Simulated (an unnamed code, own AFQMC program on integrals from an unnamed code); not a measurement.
## Breaking Si3–Cl4 in CH2ClNSi, singlet

| atom | x (Å) | y (Å) | z (Å) |
| --- | --- | --- | --- |
| N | 0.7192 | -2.1966 | 0.8753 |
| C | 0.4158 | -1.1527 | 0.4719 |
| Si | -0.0510 | 0.5257 | -0.1676 |
| Cl | -1.9058 | 0.3863 | -1.0350 |
| H | 0.9587 | 0.9201 | -1.1790 |
| H | -0.0949 | 1.4532 | 0.9881 |

Products: CH2NSi (doublet; N–C–SiH2) and Cl (doublet), each relaxed with PBE0/def2-SVP like the molecule; electronic energies without zero-point terms. Determinants: RHF, UHF and UHF in that order.

Basis def2-TZVP. Noble-gas cores (and the filled d shells of Ga–Kr and In–Xe) are frozen. AFQMC by an in-house program on the Cholesky factors that the unnamed code writes for its CCSD(T) run. The CISD trial takes its coefficients from CCSD amplitudes. Released means that phaseless walkers are propagated on without the constraint, phases kept. ± is one standard error of the sampling. The errors of all members are added in quadrature.

No full CI on the walks' own integrals is used here. The released AFQMC energy serves as the reference, which it does only where one determinant dominates, the energy is flat over the last release times and near the phaseless one (40 meV or 2 meV an electron, half that with transition metals). On small molecules, where full CI could be run and the noise was under 10 meV, such values lay within 10 meV of it in 19 cases of 20, a flattering rate, since the rule was set on those same cases; what remains of the bias isn't in the error bar. Each member takes its own surest rung, up to full CI.

The best estimate is CCSD(T) at the basis-set limit (CBS: def2-TZVPP and def2-QZVPP, with their diffuse functions for anions and beside diffuse sets, CCSD(T) itself extrapolated) plus the step from CCSD(T) to AFQMC with the constraint released in def2-TZVP. Rows without CBS are in def2-TZVP; B2PLYP and the wave-function rows carry a basis error of their own. Core correlation and relativity beyond core potentials are missing, and ± holds the sampling alone.

Cautions: CH₂ClNSi (singlet): the released value is read at 1.00 1/Eh with a noise of 13 meV, more than in the cases checked (meV from the phaseless value at times in 1/Eh: -17 ± 11 at 0.24, -10 ± 11 at 0.50, -26 ± 13 at 1.00); CH₂NSi (doublet): unrestricted determinant slightly spin contaminated (⟨S²⟩ 0.84 against 0.75), the released value is read at 1.00 1/Eh (meV from the phaseless value at times in 1/Eh: -10 ± 8 at 0.24, -15 ± 8 at 0.50, -14 ± 6 at 1.00).

```tsv
level	bond energy (kcal/mol)
HF	82.2
CCSD	104.0
r2SCAN	106.4
```

Task: From these cheaper values, estimate the bond energy at the level of the best estimate.

Result: 111.2 ± 0.3 kcal/mol (best estimate, highest rung released AFQMC).

```tsv
level	bond energy (kcal/mol)	error against the best estimate (kcal/mol)
MP2	116.3	5.1 ± 0.3
CCSD(T)	106.3	-4.9 ± 0.3
ph-AFQMC/CISD	106.1 ± 0.3	-5.1 ± 0.4
released AFQMC	106.3 ± 0.3	-4.9
HF/CBS	82.4	-28.7 ± 0.3
MP2/CBS	121.3	10.1 ± 0.3
CCSD(T)/CBS	111.3	0.1 ± 0.3
PBE	106.5	-4.7 ± 0.3
PBE0	106.3	-4.9 ± 0.3
B3LYP	103.2	-8.0 ± 0.3
wB97M-V	111.6	0.4 ± 0.3
B2PLYP	106.3	-4.9 ± 0.3
```

Correlation beyond CCSD(T) changes it by less than twice the noise. Going to the basis-set limit adds 5.0 kcal/mol at CCSD(T). The perturbative (T) step is worth +2.3 kcal/mol. The functionals spread over 8.4 kcal/mol; wB97M-V comes nearest and B3LYP is 8.0 kcal/mol too low.

Best estimates are given only where the step beyond CCSD(T) is under 0.3 eV and no member's determinant is very poor (T1 over 0.05, or 0.07 for open shells, ⟨S²⟩ too high by 0.3, two states mixed), so the hardest cases are missing from such tables.

The functionals ran in a triple-zeta set and keep a basis error of their own, a few kJ/mol for each bond in atomization energies and more for double hybrids, so close places among them and the extrapolated levels can swap.

Each member of a difference takes its own highest rung, so a best estimate needn't equal the limit plus the step of one row. Released energies are given only where the last usable release times agree within the noise; a slower fall can still hide under it.

Run times (inputs of 5 to 6 atoms), wall time, on one thread of AMD EPYC 7R13 (Zen 3): PBE/def2-TZVP in the unnamed code (2 runs), 2.6 to 4.8 s each on one thread; B3LYP/def2-TZVP in the unnamed code (2 runs), 3.4 to 6 s each on one thread; CCSD(T)/def2-TZVP in the unnamed code (2 runs), 4.2 to 6 s each on one NVIDIA H100 GPU, with one thread; B2PLYP/def2-TZVP in the unnamed code (2 runs), 4.7 to 9.5 s each on one thread; wB97M-V/def2-TZVP in the unnamed code (2 runs), 10 to 17 s each on one thread. Each time covers all that its run computed. The hosts and some GPUs were shared, and the unnamed code was a development build.
